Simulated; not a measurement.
C2H5O2 (SMILES CC(=O)[OH2+]), charge +1, singlet, at the geometry of the source list; HF/6-31G*.

Here is a job for the program.
Input:
```yaml
crystal:
  periodic: [false, false, false]
  atoms:
    - {symbol: C, position_ang: [-0.07943100, 0.61048000, -0.06917100]}
    - {symbol: O, position_ang: [0.08695300, 1.81600400, -0.06917100]}
    - {symbol: O, position_ang: [-1.31588000, 0.04088400, -0.06917100]}
    - {symbol: H, position_ang: [-1.94707700, 0.78950200, -0.06917100]}
    - {symbol: C, position_ang: [0.99434500, -0.43682800, -0.06917100]}
    - {symbol: H, position_ang: [1.96875800, 0.04778500, -0.06917100]}
    - {symbol: H, position_ang: [0.88923000, -1.07243300, 0.81257600]}
    - {symbol: H, position_ang: [0.88923000, -1.07243300, -0.95091800]}
    - {symbol: H, position_ang: [-1.48613000, -0.72296300, 0.55336600]}
basis:
  gaussian:
    orbitals: 6-31G*
hamiltonian:
  xc: hf
total_charge: 1
accuracy: high
```

The log (banner, timings and long lists left out):

```
Functional definition: HF
1596 factors; integrals over basis functions are off by at most 3.1e-9 eV
mean field evaluation 1: about -6199.8664 eV, gradient 5.3e1 eV
mean field evaluation 2: about -6199.8708 eV, gradient 5.3e1 eV
mean field evaluation 4: about -6205.4324 eV, gradient 5.9e0 eV
mean field evaluation 8: about -6205.5448 eV, gradient 3.6e-1 eV
mean field -6205.54576898 eV, -228.0496007401 hartree, gradient 2.2e-8 eV, S^2 0.000000; 0 other end points of the search recorded, 0 dependent functions left out
reference -6205.54576898 eV, -228.0496007401 hartree; 16, 16 occupied and 54, 54 virtual orbitals, 1596 factors
Total energy: -6205.54576898 eV, -228.0496007401 hartree
```
